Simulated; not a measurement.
Results of r²SCAN-D4 (PAW) for zinc-blende CuBr.

Settings: plane-wave cutoff 560 eV, 10×10×10 k mesh, Fermi–Dirac smearing 0.01 eV, no spin polarisation, scalar-relativistic PAW data made under PBE.

On both sides of the equilibrium volume: at 21.829 Å³/atom the pressure is 1.10 GPa and the direct gap at Γ 0.975 eV; at 22.720 Å³/atom they are -0.98 GPa and 0.896 eV. The fitted bulk modulus is 52.0 GPa.

Task: Work out the volume deformation potential of this gap and its pressure coefficient, in two ways.

Result: a_V = dE_g/d ln V = (0.896 − 0.975)/ln(22.720/21.829) = -1.97 eV. Since dP = −B d ln V, dE_g/dP = −a_V/B = 38 meV/GPa. Straight from the pressures: (0.975 − 0.896)/(1.10 − (-0.98)) = 38 meV/GPa. At this level and over this range the gap at Γ widens under pressure.

Spin–orbit coupling is not included.
